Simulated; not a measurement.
# AlNH (quartet): inputs that go wrong at a displaced geometry (v2)

1 input is run for AlNH (quartet) as typed; the log has to tell whether the result can be used and what must change.

The runs use an electronic-structure code, Gaussian basis; the settings change from run to run.

32 further runs of the same task are left out: 8 for a known fault of the program, 7 that didn't finish, 17 set aside as unsound or not needed.

## Step 1: The geometry

The geometry is a PBE0/def2-TZVP stationary point (not a proven minimum) with its atoms shifted at random (size 0.100 Å).

3 atoms, charge 0, spin multiplicity 4.

Atoms are counted from 1 here; the program's logs count them from 0.

Bond lengths: Al1–N2 1.915 Å, Al1–H3 1.595 Å. Angles: N2–Al1–H3 112.3°.

## Step 2: Input 1

Input file in.yaml:

```yaml
crystal:
  periodic: [false, false, false]
  atoms:
    - {symbol: Al, position_ang: [0.057108, -0.106880, 0.613476]}
    - {symbol: N, position_ang: [-0.107767, 0.113682, -1.282098]}
    - {symbol: H, position_ang: [-0.031146, 1.281306, 1.394369]}
basis:
  gaussian: {orbitals: STO-3G}
magnetization: {spin_polarized: false, initial_magnetization: 3}
hamiltonian: {xc: r2scan}
correlation: {active_space: {window: {electrons: 5, orbitals: 5}}}
```

The run is started by

```bash
$ dft run in.yaml --threads 1 --pin off --events-out ev --progress --plain --max-ram 2393MiB
```

The program printed:

```text
Error: invalid value for `correlation.active_space`: it starts from restricted Hartree–Fock orbitals; set hamiltonian.xc: hf without magnetization.spin_polarized
```

Wall time 0.03 s (1 thread of Arm Neoverse V1, shared host).

What is wrong: The run was refused. An active space is asked on a functional's orbitals. Cure: start from Hartree-Fock.

## Step 3: How the runs ended

| input | level | ended | cause | time |
| --- | --- | --- | --- | --- |
| 1 | CASSCF(5,5)/STO-3G | refused | an active space is asked on a functional's orbitals | 0.03 s |

1 refused.
